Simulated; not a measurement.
This script for the interaction energy of a dimer with the counterpoise correction of CH4N2, SMILES N=CN with the program's Python interface holds a mistake.

`ch4n2.py`
```python
import dft

FIRST = [
    ("N", (-0.8862, -0.858, -0.5529)),
    ("C", (-0.218, 0.185, -0.2154)),
    ("N", (0.94, 0.0446, 0.3957)),
    ("H", (-1.7111, -0.4672, -1.0343)),
    ("H", (-0.5065, 1.2281, -0.4161)),
    ("H", (1.2303, 0.7704, 1.0804)),
    ("H", (1.1518, -0.9031, 0.7424)),
]
SECOND = [
    ("N", (-2.498, -2.2568, -1.8792)),
    ("C", (-3.2117, -2.7658, -0.9412)),
    ("N", (-4.5052, -2.5217, -0.9042)),
    ("H", (-1.5551, -2.6317, -1.6914)),
    ("H", (-2.8493, -3.4366, -0.1473)),
    ("H", (-4.9752, -2.4789, 0.0216)),
    ("H", (-4.8376, -1.7708, -1.5278)),
]

def energy(atoms, ghosts=()):
    molecule = dft.Crystal.molecule()
    for symbol, xyz in atoms:
        molecule = molecule.atom(symbol, xyz)
    calc = (
        molecule.calculation()
        .basis(gaussian="cc-pVDZ")
        .functional("B3LYP")
        .basis(500)
    )
    deck = calc.input()
    if ghosts:
        deck = deck.set(dft.key.basis.gaussian.ghost_atoms, [{"symbol": s, "position_ang": list(xyz)} for s, xyz in ghosts])
    return dft.Session.from_dict(deck).plan().execute().report["free_energy_ev"]


def main() -> None:
    both = energy(FIRST + SECOND)
    alone = energy(FIRST) + energy(SECOND)
    ghosted = energy(FIRST, SECOND) + energy(SECOND, FIRST)
    print(f"dimer {both:.6f} eV")
    print(f"interaction, uncorrected   {23.060548 * (both - alone):8.3f} kcal/mol")
    print(f"interaction, counterpoise  {23.060548 * (both - ghosted):8.3f} kcal/mol")
    print(f"basis-set superposition    {23.060548 * (alone - ghosted):8.3f} kcal/mol")


if __name__ == "__main__":
    main()
```

```console
$ python ch4n2.py
Traceback (most recent call last):
  File "ch4n2.py", line 49, in <module>
    main()
    ~~~~^^
  File "ch4n2.py", line 39, in main
    both = energy(FIRST + SECOND)
  File "ch4n2.py", line 35, in energy
    return dft.Session.from_dict(deck).plan().execute().report["free_energy_ev"]
           ~~~~~~~~~~~~~~~~~~~~~~~~^^^^^^
dft.RefusalError: invalid value for `basis.gaussian`: such a run doesn't read basis.ecutwfc; remove what it names
```

Why does it end like this?

The fault: a plane-wave cutoff beside a Gaussian basis. Mended:

```diff
--- before
+++ after
@@ -29,3 +29,2 @@
         .functional("B3LYP")
-        .basis(500)
     )
```

With that change:

```console
$ python ch4n2.py
dimer -8163.537859 eV
interaction, uncorrected      4.641 kcal/mol
interaction, counterpoise     8.282 kcal/mol
basis-set superposition       3.641 kcal/mol
```

What to keep in mind:
- Total energies depend on the basis set; only differences at equal settings carry meaning.
- The dimer is a generated trial pose of unrelaxed monomers, not a minimum, so the figure is no binding energy, and the basis set is small.
- b3lyp holds the VWN-RPA fit, as in Gaussian; the form of ORCA and Turbomole is b3lyp5.
- This level lacks the dispersion part of the attraction (electrostatics and induction are there), which can decide the sign where the interaction is weak.
- Finished in 5 s on 1 thread of AMD EPYC 9R45 96-Core Processor (Zen 5), on a shared host, peak memory 0.31 GiB.

(Lines on the test bed's own set-up are left out of the output.)
